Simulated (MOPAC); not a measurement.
MOPAC input (PM3):

```
PM3 FORCE THERMO(298,298) PRECISE LET UHF MS=0.5 GEO-OK AUX(PRECISION=9) THREADS=1
C2H3S

C     0.20593136 1   -0.70152835 1   -0.70778043 1
S    -0.07439939 1   -0.06401559 1    0.83013229 1
C    -0.02618682 1    0.72684395 1   -0.84097301 1
H     0.42179079 1   -1.56494544 1   -1.30822104 1
H     0.80507567 1    1.39101494 1   -1.10004622 1
H    -0.95560580 1    1.08670967 1   -1.29480881 1
```

From the output:

```
     H    6   0.418950   0.386638   4.820259   0.019450   0.482857   5.365515

          HEAT OF FORMATION =      60.344538 KCALS/MOLE

          ZERO POINT ENERGY      25.366 KCAL/MOL

           NORMAL COORDINATE ANALYSIS (Total motion = 1 Angstrom)

   Root No.       1         2         3         4         5         6         7         8

                 1 A"      1 A'      2 A'      2 A"      3 A"      3 A'      4 A'      5 A'

                 410.7     644.5     728.3     788.6     917.8     962.2    1089.4    1315.1

           1    0.0000   -0.0922    0.2640   -0.0000    0.0000    0.0486    0.0234   -0.0264
           2    0.0000   -0.0828   -0.0913   -0.0000    0.0000   -0.0188   -0.0434   -0.0676
           3   -0.1040   -0.0000    0.0000    0.0320   -0.0419    0.0000   -0.0000   -0.0000
           4   -0.0000   -0.0383   -0.1390    0.0000   -0.0000   -0.0019    0.0019    0.0093
           5   -0.0000    0.0835    0.0108    0.0000   -0.0000    0.0018    0.0048   -0.0063
           6    0.0088    0.0000   -0.0000   -0.0167   -0.0035    0.0000    0.0000    0.0000
           7   -0.0000    0.1755    0.0765   -0.0000   -0.0000    0.0097   -0.0723    0.0220
           8   -0.0000   -0.1273    0.0688   -0.0000   -0.0000   -0.0148    0.0046    0.0287
           9    0.0140   -0.0000    0.0000    0.0261    0.0827   -0.0000   -0.0000    0.0000
          10   -0.0000   -0.1520    0.3243   -0.0000    0.0000   -0.2562   -0.1207   -0.0701
          11   -0.0000    0.0156   -0.1772    0.0000    0.0000    0.4649    0.1806   -0.0114
          12    0.7311    0.0000   -0.0000    0.0015   -0.0240    0.0000    0.0000   -0.0000
          13    0.0532    0.1882    0.0194    0.4510   -0.0928   -0.1890    0.3212   -0.0870
          14    0.0354   -0.0842    0.0508   -0.0584   -0.3746   -0.0605    0.0650    0.3368
          15    0.0309    0.0214   -0.0016   -0.0809   -0.1755   -0.0031   -0.0099    0.2064
          16   -0.0532    0.1882    0.0194   -0.4510    0.0928   -0.1890    0.3212   -0.0870
          17   -0.0354   -0.0842    0.0508    0.0584    0.3746   -0.0605    0.0650    0.3368
          18    0.0309   -0.0214    0.0016   -0.0809   -0.1755    0.0030    0.0099   -0.2064

   Root No.       9        10        11        12

                 6 A'      4 A"      7 A'      8 A'

                1441.6    3075.9    3113.4    3256.3

           1   -0.0601   -0.0000    0.0005   -0.0665
           2   -0.1213    0.0000    0.0003   -0.0441
           3   -0.0000   -0.0008    0.0000    0.0000
           4    0.0145   -0.0000   -0.0001    0.0009
           5   -0.0054   -0.0000   -0.0002   -0.0003
           6    0.0000   -0.0002   -0.0000   -0.0000
           7    0.0347    0.0000    0.0075   -0.0000
           8    0.1689    0.0000   -0.0424    0.0048
           9    0.0000   -0.0620   -0.0000   -0.0000
          10   -0.1221   -0.0000    0.0074    0.7624
          11   -0.0555    0.0000    0.0055    0.4839
          12    0.0000   -0.0006    0.0000    0.0000
          13   -0.0188    0.0542   -0.0496    0.0008
          14   -0.1699   -0.2713    0.2513   -0.0023
          15   -0.2107    0.3777   -0.3982    0.0052
          16   -0.0188   -0.0542   -0.0496    0.0008
          17   -0.1699    0.2713    0.2513   -0.0023
          18    0.2107    0.3778    0.3982   -0.0052

           MASS-WEIGHTED COORDINATE ANALYSIS (NORMAL COORDINATES)

   Root No.       1         2         3         4         5         6         7         8

                 1 A"      1 A'      2 A'      2 A"      3 A"      3 A'      4 A'      5 A'

                 410.7     644.5     728.3     788.6     917.8     962.2    1089.4    1315.1

           1    0.0000   -0.3005    0.6762   -0.0000    0.0000    0.2662    0.1359   -0.1418
           2    0.0000   -0.2700   -0.2338   -0.0000    0.0000   -0.1032   -0.2516   -0.3624
           3   -0.4360   -0.0000    0.0000    0.1635   -0.2125    0.0000   -0.0000   -0.0000
           4   -0.0000   -0.2038   -0.5815    0.0000   -0.0000   -0.0169    0.0180    0.0818
           5   -0.0000    0.4450    0.0452    0.0000   -0.0000    0.0159    0.0452   -0.0548
           6    0.0602    0.0000   -0.0000   -0.1395   -0.0290    0.0000    0.0000    0.0000
           7   -0.0000    0.5722    0.1958   -0.0000   -0.0000    0.0530   -0.4192    0.1180
           8   -0.0000   -0.4152    0.1762   -0.0000   -0.0000   -0.0809    0.0265    0.1540
           9    0.0589   -0.0000    0.0000    0.1333    0.4195   -0.0000   -0.0000    0.0000
          10   -0.0000   -0.1436    0.2406   -0.0000    0.0000   -0.4068   -0.2027   -0.1088
          11   -0.0000    0.0148   -0.1315    0.0000    0.0000    0.7380    0.3033   -0.0177
          12    0.8877    0.0000   -0.0000    0.0022   -0.0352    0.0000    0.0000   -0.0000
          13    0.0646    0.1778    0.0144    0.6680   -0.1364   -0.3000    0.5394   -0.1351
          14    0.0430   -0.0796    0.0377   -0.0865   -0.5506   -0.0960    0.1092    0.5230
          15    0.0375    0.0202   -0.0012   -0.1199   -0.2580   -0.0049   -0.0166    0.3206
          16   -0.0646    0.1778    0.0144   -0.6679    0.1364   -0.3000    0.5394   -0.1351
          17   -0.0430   -0.0796    0.0377    0.0865    0.5506   -0.0960    0.1092    0.5230
          18    0.0375   -0.0202    0.0012   -0.1199   -0.2580    0.0048    0.0167   -0.3206

   Root No.       9        10        11        12

                 6 A'      4 A"      7 A'      8 A'

                1441.6    3075.9    3113.4    3256.3

           1   -0.2401   -0.0000    0.0023   -0.2430
           2   -0.4849    0.0000    0.0013   -0.1613
           3   -0.0000   -0.0038    0.0000    0.0000
           4    0.0948   -0.0000   -0.0010    0.0053
           5   -0.0354   -0.0000   -0.0014   -0.0019
           6    0.0000   -0.0019   -0.0000   -0.0000
           7    0.1387    0.0000    0.0380   -0.0000
           8    0.6754    0.0000   -0.2135    0.0174
           9    0.0000   -0.3073   -0.0000   -0.0000
          10   -0.1414   -0.0000    0.0107    0.8074
          11   -0.0643    0.0000    0.0081    0.5124
          12    0.0000   -0.0008    0.0000    0.0000
          13   -0.0218    0.0778   -0.0722    0.0009
          14   -0.1968   -0.3899    0.3664   -0.0024
          15   -0.2440    0.5428   -0.5805    0.0055
          16   -0.0218   -0.0779   -0.0723    0.0009
          17   -0.1968    0.3899    0.3663   -0.0024
          18    0.2440    0.5429    0.5805   -0.0055

          DESCRIPTION OF VIBRATIONS

 VIBRATION          1    1A"         ATOM PAIR     ENERGY CONTRIBUTION    RADIAL
 FREQUENCY           410.66         C 1 -- H 4         +73.9% ( 99.7%)      0.0%
 TRANSITION DIPOLE   1.0171         C 1 -- C 3         +10.1% ( 36.9%)      0.0%
 TRAVEL (Ang.)       0.3935         C 1 -- S 2          +7.6% ( 32.0%)      0.0%
 REDUCED MASS        1.0606         C 3 -- H 6          +3.4% ( 21.3%)     18.2%
 EFFECTIVE MASS      2.8729
 FORCE CONSTANT      0.1054

 VIBRATION          2    1A'         ATOM PAIR     ENERGY CONTRIBUTION    RADIAL
 FREQUENCY           644.50         S 2 -- C 3         +25.5% (115.1%)    100.0%
 TRANSITION DIPOLE   0.7823         C 1 -- C 3         +24.4% (112.5%)      2.4%
 TRAVEL (Ang.)       0.1424         C 3 -- H 5         +14.3% ( 86.1%)     17.3%
 REDUCED MASS        5.1622         C 3 -- H 6         +14.3% ( 86.1%)     17.3%
 EFFECTIVE MASS     18.5633         C 1 -- S 2         +13.3% ( 83.0%)      1.8%
 FORCE CONSTANT      1.2634

 VIBRATION          3    2A'         ATOM PAIR     ENERGY CONTRIBUTION    RADIAL
 FREQUENCY           728.25         C 1 -- S 2         +42.5% (111.6%)     95.3%
 TRANSITION DIPOLE   1.9455         C 1 -- C 3         +27.0% ( 89.0%)     14.2%
 TRAVEL (Ang.)       0.1157         C 1 -- H 4         +13.8% ( 63.7%)     49.3%
 REDUCED MASS        6.9223         S 2 -- C 3          +8.7% ( 50.6%)     28.4%
 EFFECTIVE MASS     19.0034
 FORCE CONSTANT      2.1630

 VIBRATION          4    2A"         ATOM PAIR     ENERGY CONTRIBUTION    RADIAL
 FREQUENCY           788.59         C 3 -- H 5         +47.4% ( 79.8%)      1.4%
 TRANSITION DIPOLE   0.0820         C 3 -- H 6         +47.4% ( 79.8%)      1.4%
 TRAVEL (Ang.)       0.4283         S 2 -- C 3          +2.3% ( 17.7%)      0.0%
 REDUCED MASS        0.4661         C 1 -- C 3          +2.2% ( 17.3%)      0.0%
 EFFECTIVE MASS      1.6222
 FORCE CONSTANT      0.1708

 VIBRATION          5    3A"         ATOM PAIR     ENERGY CONTRIBUTION    RADIAL
 FREQUENCY           917.76         C 3 -- H 6         +38.2% ( 86.7%)      8.8%
 TRANSITION DIPOLE   0.1907         C 3 -- H 5         +38.2% ( 86.7%)      8.8%
 TRAVEL (Ang.)       0.3238         C 1 -- C 3         +12.0% ( 48.6%)      0.0%
 REDUCED MASS        0.7006         S 2 -- C 3         +11.2% ( 47.0%)      0.0%
 EFFECTIVE MASS      3.5438
```
